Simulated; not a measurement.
Breaking the C2–S3 bond in COS (SMILES O=C=S) (multiplicity 1 held, fragments rigid). Energies count from the point at 1.562 Å.
Geometry at that point (charge 0, multiplicity 1):
```xyz
3

O      0.000     0.000    -1.680
C      0.000     0.000    -0.525
S      0.000     0.000     1.037
```

Restricted levels (R-, RO-) in cc, def2 and unpolarised 6-31G sets keep to the state of the molecule at rest. Active spaces are followed from a long bond inwards. Levels need not reach the same state.

Cores are frozen in the correlated methods.

Codes used: unnamed code (Gaussian basis) for Hartree–Fock, density functionals and correlated methods. Each number belongs to the level named beside it.

R-PBE/cc-pV(T+d)Z gives 5.714 eV for the energy at R = 4.999 Å.

How do the other levels lie against it? Give each less PBE: R-r2SCAN/cc-pV(T+d)Z, R-wB97X-V/cc-pV(T+d)Z, R-MP2/cc-pV(T+d)Z, R-CCSD(T)/cc-pV(T+d)Z, SC-NEVPT2 on CASSCF(6,5)/cc-pV(T+d)Z, FIC-MRCISD+Q on CASSCF(6,5)/cc-pV(T+d)Z.

R-r2SCAN/cc-pV(T+d)Z 0.134; R-wB97X-V/cc-pV(T+d)Z -0.745; R-MP2/cc-pV(T+d)Z -0.477; R-CCSD(T)/cc-pV(T+d)Z -1.319; SC-NEVPT2 on CASSCF(6,5)/cc-pV(T+d)Z -1.192; FIC-MRCISD+Q on CASSCF(6,5)/cc-pV(T+d)Z -1.234 eV. 1 of 6 lie above PBE; the widest gap is to R-CCSD(T)/cc-pV(T+d)Z. On the last points of a bond-breaking curve, coupled cluster on a closed-shell reference can end too high or turn over, which is a failure of the method, so the R-CCSD(T) value at 4.999 Å should not be taken as the bond's true energy. With the singlet held, the curve leads to CO and an excited S(¹D) atom, not to ground-state S(³P).

Doubts at one or more of the structures used: a restricted determinant that unrestricted orbitals would lower (R-PBE/cc-pV(T+d)Z, R-r2SCAN/cc-pV(T+d)Z, R-wB97X-V/cc-pV(T+d)Z, R-MP2/cc-pV(T+d)Z, R-CCSD(T)/cc-pV(T+d)Z).

The program is an electronic-structure code.
